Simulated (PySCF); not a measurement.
A series of substituents X on one scaffold: vinyl-X. All species are isolated molecules in the gas phase. One relaxed conformer stands for each flexible species; it need not be the lowest. Strings in code marks are SMILES.

Calculation: PBE-D3(BJ)/def2-TZVP // B3LYP-D3(BJ)/def2-TZVP (PySCF). 

A: X = methyl (`C=CC`)
B: X = cyclopropyl (`C(=C)C1CC1` (C–C–C–C torsion 145°))
C: X = acetyl
D: X = cyanomethyl (`C(CC=C)#N`)
E: X = fluoro (`C(F)=C`)
F: X = ethynyl (`C#CC=C`)

Task: Pick the species with the lowest LUMO.

Result: C (-2.68 eV); next is F (-1.94 eV).
